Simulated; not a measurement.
How the smallest direct gap on the k points sampled of 4H SiC moves with the method

No measured value is used here.

Q: Put these levels in order of the smallest direct gap on the k points sampled that they give for 4H SiC, smallest first: PBE, PBE0, PBEsol.

A: PBEsol (3.22 eV), PBE (3.32 eV), PBE0 (5.07 eV)

At these levels the smallest gap is indirect and lower: PBE0 3.83, PBEsol 2.09, PBE 2.20 eV. Computed values are for a static lattice.  Values are at the measured cell. Cutoffs and k meshes differ between the levels. The program's density-functional and Hartree–Fock values are scalar-relativistic unless marked +SOC, with PAW data made under PBE.
